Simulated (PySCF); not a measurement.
Gas-phase reaction: 4 HO₂ + 2 AlH₂Cl = Al(OH)₃ + AlCl₂OH + 4 OH

Method: PySCF energies (xtb for GFN2) plus ideal-gas RRHO corrections (1 bar). † marks an energy on the PBE0/def2-TZVP geometry and frequencies; other levels use their own. CCSD(T) freezes the core. 6-31G* has spherical d functions here. Open shells (unrestricted): HO₂ (multiplicity 2), OH (multiplicity 2, electronic degeneracy 4); the rest are closed-shell singlets. GFN2 has no spin-polarisation term. Spin-orbit splitting is ignored; it lowers the true energy and changes the entropy of OH. AlH₂Cl, Al(OH)₃, AlCl₂OH: computed as isolated molecules; such fragments, hydroxides, amides, oligomers or adducts are transient or little studied in the gas. CCSD(T) isn't extrapolated to the basis-set limit; its ΔH°(298 K) is -1269.1 kJ in def2-SVP and -1366.2 kJ in def2-TZVPP. The harmonic model lacks anharmonicity and excited electronic states, which grow with temperature; levels with a mode under 35 cm⁻¹ are left out. Warning, point group unlike the PBE0 one: AlCl₂OH (GFN2-xTB).

```json
[
 {"level": "BLYP/def2-TZVP†", "ΔE electronic, kJ": "-1169", "ΔH°(298 K), kJ": "-1146", "ΔS°(298 K), J/K": "-58", "ΔG°(1600 K), kJ": "-1105"},
 {"level": "CCSD(T)/def2-SVP†", "ΔE electronic, kJ": "-1292", "ΔH°(298 K), kJ": "-1269", "ΔS°(298 K), J/K": "-58", "ΔG°(1600 K), kJ": "-1228"},
 {"level": "GFN2-xTB", "ΔE electronic, kJ": "-973", "ΔH°(298 K), kJ": "-948", "ΔS°(298 K), J/K": "-51", "ΔG°(1600 K), kJ": "-921"},
 {"level": "HF/6-31G*", "ΔE electronic, kJ": "-1432", "ΔH°(298 K), kJ": "-1414", "ΔS°(298 K), J/K": "-62", "ΔG°(1600 K), kJ": "-1369"},
 {"level": "HF/def2-TZVP†", "ΔE electronic, kJ": "-1542", "ΔH°(298 K), kJ": "-1519", "ΔS°(298 K), J/K": "-58", "ΔG°(1600 K), kJ": "-1478"},
 {"level": "PBE/def2-SVP", "ΔE electronic, kJ": "-1032", "ΔH°(298 K), kJ": "-1007", "ΔS°(298 K), J/K": "-54", "ΔG°(1600 K), kJ": "-971"},
 {"level": "PBE/def2-TZVP†", "ΔE electronic, kJ": "-1137", "ΔH°(298 K), kJ": "-1114", "ΔS°(298 K), J/K": "-58", "ΔG°(1600 K), kJ": "-1073"},
 {"level": "PBE0/def2-QZVP†", "ΔE electronic, kJ": "-1295", "ΔH°(298 K), kJ": "-1272", "ΔS°(298 K), J/K": "-58", "ΔG°(1600 K), kJ": "-1231"},
 {"level": "PBE0/def2-SVP†", "ΔE electronic, kJ": "-1180", "ΔH°(298 K), kJ": "-1157", "ΔS°(298 K), J/K": "-58", "ΔG°(1600 K), kJ": "-1115"},
 {"level": "LDA/def2-TZVP†", "ΔE electronic, kJ": "-1103", "ΔH°(298 K), kJ": "-1079", "ΔS°(298 K), J/K": "-58", "ΔG°(1600 K), kJ": "-1038"},
 {"level": "ωB97M-V/def2-TZVP†", "ΔE electronic, kJ": "-1310", "ΔH°(298 K), kJ": "-1287", "ΔS°(298 K), J/K": "-58", "ΔG°(1600 K), kJ": "-1246"}
]
```
ΔH° is lowest at HF/def2-TZVP† and highest at GFN2-xTB. No reference value is set beside these.
